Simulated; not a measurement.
The input (input.yaml):

```yaml
crystal:
  periodic: [false, false, false]
  atoms:
    - { symbol: B, position_ang: [0.023435, -0.411368, -0.395318] }
    - { symbol: Cl, position_ang: [-0.129028, 0.063201, 2.633816] }
    - { symbol: H, position_ang: [1.047665, 0.203849, -0.399246] }
    - { symbol: H, position_ang: [-1.020389, 0.059836, -0.752454] }
    - { symbol: O, position_ang: [0.09112, -1.727423, 0.001905] }
    - { symbol: H, position_ang: [-0.727094, -2.189739, -0.079295] }
    - { symbol: H, position_ang: [0.363791, -1.027957, 2.081292] }
basis:
  gaussian: { orbitals: def2-SVP }
hamiltonian:
  xc: hf
relax:
  f_tol: 0.03
  max_steps: 50
```

Launched with:

```bash
$ dft run input.yaml --threads 1 --pin off --max-ram 2048MiB --backend cpu --events-out ev --progress --plain --runs-dir out
```

Hardware: 1 thread of Arm Neoverse V1 (shared host).

Question: Roughly how long does this run take, and how much memory?

Answer: 22 s, with a peak of 0.12 GiB, for 26 ionic steps.
